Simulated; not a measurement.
# Molecular dynamics of ClH4NSi

input.yaml

```yaml
crystal:
  periodic: [false, false, false]
  atoms:
    - { symbol: Si, position_ang: [-0.054451, -0.027432, -0.034261] }
    - { symbol: Cl, position_ang: [0.348323, -0.170911, 2.022049] }
    - { symbol: H, position_ang: [1.269925, 0.127437, -0.684848] }
    - { symbol: H, position_ang: [-0.940459, 1.153605, -0.18102] }
    - { symbol: "N", position_ang: [-0.841937, -1.39378, -0.709328] }
    - { symbol: H, position_ang: [-1.825045, -1.56457, -0.544102] }
    - { symbol: H, position_ang: [-0.338556, -2.253848, -0.88229] }
basis:
  gaussian: { orbitals: def2-SVPD }
hamiltonian:
  xc: pbe0
  dispersion: d4
md:
  timestep: 0.5
  n_steps: 100
  ensemble: nvt_langevin
  temperature: 400.0
  initial_velocities: maxwell_boltzmann
  seed: 521962
  friction: 0.01
```

Launched with:

```bash
$ dft run input.yaml --threads 2 --pin off --max-ram 3072MiB --backend cpu --events-out ev --progress --plain --runs-dir out
```

It starts from a relaxed structure.

Output, in part (step lines, the closing report, with atoms numbered from 0):

```
md step     0: t =     0.00 fs  T =   342.9 K  F+E_penalty+E_count = -21941.28649438 eV  E_kin = 0.310224 eV  (25 SCF iters)
[... lines left out ...]
Total energy: -21941.03632024 eV, -806.3182126004 hartree
Atom 0 at    -0.003601     0.006054    -0.029574 Å, force    -1.007727     0.621981    -0.081535 eV/Å
Atom 1 at     0.383153    -0.143022     2.000681 Å, force     0.292478     0.066197     0.476706 eV/Å
Atom 2 at     1.327601     0.218520    -0.692875 Å, force    -0.344243    -0.035729     0.087584 eV/Å
Atom 3 at    -1.055534     1.103749    -0.139728 Å, force     0.703160    -0.196351    -0.065310 eV/Å
Atom 4 at    -0.821961    -1.391243    -0.577923 Å, force    -0.851431     0.231433    -0.411317 eV/Å
Atom 5 at    -1.877214    -1.406220    -0.690209 Å, force     2.272296    -0.489006     0.091086 eV/Å
Atom 6 at    -0.212144    -2.170574    -0.823793 Å, force    -1.064533    -0.198526    -0.097215 eV/Å
Dipole moment:    -0.145354    -0.186438    -0.455148 e Å
```

The steps, from the saved trajectory:

```
time (fs)  T (K)  potential energy less start (eV)
        0    343                             0.000
      1.5    268                             0.057
        3    205                             0.121
      4.5    203                             0.112
        6    215                             0.136
      7.5    178                             0.168
        9    266                             0.131
     10.5    167                             0.214
       12     90                             0.292
     13.5    177                             0.217
       15    229                             0.176
     16.5    138                             0.264
       18    193                             0.215
     19.5    217                             0.207
       21    187                             0.240
     22.5    269                             0.173
       24    274                             0.148
     25.5    142                             0.272
       27    195                             0.222
     28.5    253                             0.162
       30    245                             0.206
     31.5    291                             0.189
       33    345                             0.158
     34.5    269                             0.249
       36    316                             0.194
     37.5    327                             0.173
       39    258                             0.274
     40.5    253                             0.251
       42    403                             0.123
     43.5    394                             0.141
       45    345                             0.202
     46.5    342                             0.182
       48    264                             0.254
     49.5    232                             0.274
```

The run went to its last step. The mean temperature of the second half is 28 % below the set value. A run of 0.05 ps of so small a system gives no equilibrium averages.

The same pairs are bonded in the first frame and the last. Pairs count as bonded within 1.25 times the sum of covalent radii (0.12 Å more for H–H).

Last frame:

```xyz
7
Properties=species:S:1:pos:R:3
Si -0.004 0.006 -0.030
Cl 0.383 -0.143 2.001
H 1.328 0.218 -0.693
H -1.056 1.104 -0.140
N -0.822 -1.391 -0.578
H -1.877 -1.406 -0.690
H -0.212 -2.171 -0.824
```

Run time: 4.7 min on 2 threads of Intel(R) Xeon(R) Platinum 8259CL CPU @ 2.50GHz (Skylake/Cascade Lake), on a shared host, peak memory 0.22 GiB.
